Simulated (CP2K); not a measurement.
# CH3NO (formaldoxime) at revPBE-D3(BJ)/TZV2P-MOLOPT-PBE-GTH (core potential)

Aim: the vertical singlet–triplet gap of CH3NO (formaldoxime) at revPBE-D3(BJ)/TZV2P-MOLOPT-PBE-GTH (core potential), from 2 runs. 

The results are computed with CP2K 2026.2.

1 further run of the same task is left out (set aside as unsound or not needed).

### Step 1. The molecule

CH3NO has 6 atoms, charge 0, and is taken as a singlet. As SMILES, `C=NO`. Geometry: relaxed at PBE0-D4/def2-TZVP. This is one conformer, not always the lowest.

Bond lengths: C1–N2 1.263 Å, N2–O3 1.378 Å, C1–H4 1.083 Å, C1–H5 1.089 Å, O3–H6 0.961 Å. Angles: C1–N2–O3 112.0°, N2–C1–H4 116.5°, N2–C1–H5 122.7°, N2–O3–H6 103.2°, H4–C1–H5 120.7°.

### Step 2. A single-point energy at revPBE-D3(BJ)/TZV2P-MOLOPT-PBE-GTH (core potential)

File job.inp:

```
&GLOBAL
  PROJECT_NAME job
  RUN_TYPE ENERGY
  PRINT_LEVEL MEDIUM
&END
&FORCE_EVAL
  METHOD QUICKSTEP
  &DFT
    BASIS_SET_FILE_NAME BASIS_MOLOPT_UZH
    POTENTIAL_FILE_NAME POTENTIAL_UZH
    &QS
      METHOD GPW
      EPS_DEFAULT 1.0E-10
    &END
    &MGRID
      CUTOFF 400
      REL_CUTOFF 50
      NGRIDS 4
    &END
    &POISSON
      PERIODIC NONE
      POISSON_SOLVER MULTIPOLE
    &END
    &SCF
      SCF_GUESS ATOMIC
      EPS_SCF 1.0E-06
      MAX_SCF 100
      ADDED_MOS 3
      &DIAGONALIZATION
        ALGORITHM STANDARD
      &END
      &MIXING
        METHOD PULAY_MIXING
        ALPHA 0.4
        NBUFFER 4
      &END
    &END
    &XC
      &XC_FUNCTIONAL
        &PBE
          PARAMETRIZATION REVPBE
        &END
      &END
      &VDW_POTENTIAL
        POTENTIAL_TYPE PAIR_POTENTIAL
        &PAIR_POTENTIAL
          TYPE DFTD3(BJ)
          PARAMETER_FILE_NAME dftd3.dat
          REFERENCE_FUNCTIONAL revPBE
          R_CUTOFF 15
        &END
      &END
    &END
    &PRINT
      &MOMENTS
        PERIODIC F
        REFERENCE COM
        MAX_MOMENT 1
      &END
      &MO ON
        ENERGIES T
        OCCUPATION_NUMBERS T
        NDIGITS 6
        &EACH
          QS_SCF 0
        &END
        ADD_LAST NUMERIC
      &END
      &HIRSHFELD OFF
      &END
    &END
  &END
  &SUBSYS
    &CELL
      ABC 10 9.1 9.3
      PERIODIC NONE
    &END
    &COORD
      C     -0.641460     0.275060    -0.529500
      N     -0.060370    -0.588400     0.185960
      O      1.092090    -0.094130     0.757850
      H     -1.557810    -0.036720    -1.015390
      H     -0.256650     1.285210    -0.662960
      H      1.424190    -0.841030     1.264030
    &END
    &TOPOLOGY
      &CENTER_COORDINATES
      &END
    &END
    &KIND C
      BASIS_SET TZV2P-MOLOPT-PBE-GTH-q4
      POTENTIAL GTH-PBE-q4
    &END
    &KIND N
      BASIS_SET TZV2P-MOLOPT-PBE-GTH-q5
      POTENTIAL GTH-PBE-q5
    &END
    &KIND O
      BASIS_SET TZV2P-MOLOPT-PBE-GTH-q6
      POTENTIAL GTH-PBE-q6
    &END
    &KIND H
      BASIS_SET TZV2P-MOLOPT-PBE-GTH-q1
      POTENTIAL GTH-PBE-q1
    &END
  &END
&END
```

The run is started by

```console
$ OMP_NUM_THREADS=1 cp2k.psmp -i job.inp > job.out 2>&1
```

The log of the run:

```text
CP2K| version string:                                       CP2K version 2026.2
[...]
 GLOBAL| Method name                                                        CP2K
[...]
 GLOBAL| Run type                                                         ENERGY
[...]
 DFT| Spin restricted Kohn-Sham (RKS) calculation                            RKS
 DFT| Multiplicity                                                             1
[...]
 DFT| Charge                                                                   0
[...]
 FUNCTIONAL| PBE:
[...]
 QS| Method:                                                                 GPW
[...]
 QS| Density cutoff [a.u.]:                                                200.0
[...]
 QS| Relative density cutoff [a.u.]:                                        25.0
[...]
                             - Atoms:                                          6
[...]
                             - Spherical basis functions:                    129
[...]
 Number of electrons:                                                         18
[...]
     1 NoMix/Diag. 0.40E+00    0.9     0.73064271       -33.2137909153 -3.32E+01
[...]
    25 Pulay/Diag. 0.40E+00    1.1     0.00000072       -33.4259493644  1.97E-06
  *** SCF run converged in    25 steps ***
[...]
  Overlap energy of the core charge distribution:               0.00000129794454
  Self energy of the core charge distribution:                -83.93980494971301
  Core Hamiltonian energy:                                     24.82057598805334
  Hartree energy:                                              34.54889505655628
  Exchange-correlation energy:                                 -8.84880498858850
  Dispersion energy:                                           -0.00681176868813
  Total energy:                                               -33.42594936443549
[...]
                     Mulliken Population Analysis
 #  Atom  Element  Kind  Atomic population                           Net charge
       1     C        1          3.749703                              0.250297
       2     N        2          4.980555                              0.019445
       3     O        3          6.381210                             -0.381210
       4     H        4          0.977764                              0.022236
       5     H        4          1.001622                             -0.001622
       6     H        4          0.909146                              0.090854
 # Total charge                             18.000000                 -0.000000
[...]
  Dipole moment [Debye]
    X=  0.1368680E-01 Y=  0.1820185E+00 Z= -0.5689465E-01  Total=      0.1911938
 ENERGY| Total FORCE_EVAL ( QS ) energy [hartree]            -33.425949364435489
[...]
```

It took 27 s on 1 thread of Arm Neoverse V2, shared host; peak memory 1 GiB.

### Step 3. The triplet

File gas.inp:

```
&FORCE_EVAL
    METHOD QS
    &DFT
        BASIS_SET_FILE_NAME BASIS_MOLOPT_UZH
        POTENTIAL_FILE_NAME POTENTIAL_UZH
        MULTIPLICITY 3
        UKS T
        &QS
            METHOD GPW
            EPS_DEFAULT 1.0E-10
        &END QS
        &MGRID
            CUTOFF 400
            REL_CUTOFF 50
            NGRIDS 4
        &END MGRID
        &POISSON
            PERIODIC NONE
            POISSON_SOLVER MULTIPOLE
        &END POISSON
        &SCF
            SCF_GUESS ATOMIC
            EPS_SCF 1.0E-06
            MAX_SCF 40
            &OT
                MINIMIZER DIIS
                PRECONDITIONER FULL_SINGLE_INVERSE
            &END OT
            &OUTER_SCF
                EPS_SCF 1.0E-06
                MAX_SCF 8
            &END OUTER_SCF
        &END SCF
        &XC
            &XC_FUNCTIONAL
                &PBE
                    PARAMETRIZATION REVPBE
                &END PBE
            &END XC_FUNCTIONAL
            &VDW_POTENTIAL
                POTENTIAL_TYPE PAIR_POTENTIAL
                &PAIR_POTENTIAL
                    TYPE DFTD3(BJ)
                    PARAMETER_FILE_NAME dftd3.dat
                    REFERENCE_FUNCTIONAL revPBE
                    R_CUTOFF 15
                &END PAIR_POTENTIAL
            &END VDW_POTENTIAL
        &END XC
        &PRINT
            &MOMENTS
                PERIODIC F
                REFERENCE COM
                MAX_MOMENT 1
            &END MOMENTS
            &MO_CUBES
                NLUMO 1
                NHOMO -1
                WRITE_CUBE F
            &END MO_CUBES
            &HIRSHFELD OFF
            &END HIRSHFELD
        &END PRINT
    &END DFT
    &SUBSYS
        &CELL
            ABC 10 9.1 9.3
            PERIODIC NONE
        &END CELL
        &COORD
            C     -0.641460     0.275060    -0.529500
            N     -0.060370    -0.588400     0.185960
            O      1.092090    -0.094130     0.757850
            H     -1.557810    -0.036720    -1.015390
            H     -0.256650     1.285210    -0.662960
            H      1.424190    -0.841030     1.264030
        &END COORD
        &TOPOLOGY
            &CENTER_COORDINATES
            &END CENTER_COORDINATES
        &END TOPOLOGY
        &KIND C
            BASIS_SET TZV2P-MOLOPT-PBE-GTH-q4
            POTENTIAL GTH-PBE-q4
        &END KIND
        &KIND N
            BASIS_SET TZV2P-MOLOPT-PBE-GTH-q5
            POTENTIAL GTH-PBE-q5
        &END KIND
        &KIND O
            BASIS_SET TZV2P-MOLOPT-PBE-GTH-q6
            POTENTIAL GTH-PBE-q6
        &END KIND
        &KIND H
            BASIS_SET TZV2P-MOLOPT-PBE-GTH-q1
            POTENTIAL GTH-PBE-q1
        &END KIND
    &END SUBSYS
&END FORCE_EVAL

&GLOBAL
    PROJECT_NAME gas
    RUN_TYPE ENERGY
    PRINT_LEVEL MEDIUM
&END GLOBAL
```

The run is started by

```console
$ OMP_NUM_THREADS=1 cp2k.psmp gas.inp > gas.out
```

The log of the run:

```text
CP2K| version string:                                       CP2K version 2026.2
[...]
 GLOBAL| Method name                                                        CP2K
[...]
 GLOBAL| Run type                                                         ENERGY
[...]
 DFT| Spin unrestricted (spin-polarized) Kohn-Sham calculation               UKS
 DFT| Multiplicity                                                             3
[...]
 DFT| Charge                                                                   0
[...]
 FUNCTIONAL| PBE:
[...]
 QS| Method:                                                                 GPW
[...]
 QS| Density cutoff [a.u.]:                                                200.0
[...]
 QS| Relative density cutoff [a.u.]:                                        25.0
[...]
                             - Atoms:                                          6
[...]
                             - Spherical basis functions:                    129
[...]
 Number of electrons:                                                         10
[...]
     1 OT DIIS     0.80E-01    1.5     0.08094028       -30.9763352253 -3.10E+01
[...]
    37 OT DIIS     0.80E-01    1.6     0.00000096       -33.2722571659 -3.41E-10
  *** SCF run converged in    37 steps ***
[...]
  Overlap energy of the core charge distribution:               0.00000129794454
  Self energy of the core charge distribution:                -83.93980494971301
  Core Hamiltonian energy:                                     25.08809992419689
  Hartree energy:                                              34.47711244039468
  Exchange-correlation energy:                                 -8.89085411003641
  Dispersion energy:                                           -0.00681176868813
  Total energy:                                               -33.27225716590145
[...]
                     Mulliken Population Analysis
 #  Atom  Element  Kind  Atomic population (alpha,beta) Net charge  Spin moment
       1     C        1         2.437777     1.384281     0.177942     1.053496
       2     N        2         2.853165     2.156581    -0.009746     0.696584
       3     O        3         3.288404     2.983213    -0.271617     0.305191
       4     H        4         0.480707     0.506626     0.012667    -0.025919
       5     H        4         0.494657     0.519735    -0.014392    -0.025078
       6     H        4         0.445290     0.449565     0.105145    -0.004275
 # Total charge and spin       10.000000     8.000000     0.000000     2.000000
[...]
  Dipole moment [Debye]
    X=  0.9248838E+00 Y= -0.2243887E+00 Z=  0.7059896E+00  Total=      1.1849817
[...]
 HOMO - LUMO gap [eV] :    0.890324
 ENERGY| Total FORCE_EVAL ( QS ) energy [hartree]            -33.272257165901451
[...]
```

It took 2.1 min on 1 thread of Arm Neoverse V2, shared host; peak memory 0.96 GiB.

### Step 4. Summary of results

Level: revPBE-D3(BJ)/TZV2P-MOLOPT-PBE-GTH (core potential).

| quantity | value |
| --- | --- |
| singlet: total energy | -33.42595 Eh |
| singlet: dipole moment | 0.19 D |
| singlet: HOMO energy | -6.41 eV |
| singlet: LUMO energy | -1.27 eV |
| singlet: HOMO–LUMO gap | 5.14 eV |
| singlet: dispersion energy | -17.88 kJ/mol |
| triplet: total energy | -33.27226 Eh |
| triplet: dipole moment | 1.18 D |
| triplet: HOMO energy (highest over α and β) | -2.38 eV |
| triplet: dispersion energy | -17.88 kJ/mol |
| triplet: ⟨S²⟩ | 2.007 |
| vertical energy of the triplet above the singlet | 4.182 eV |

At this shape the triplet lies 4.18 eV (404 kJ/mol) above the singlet.
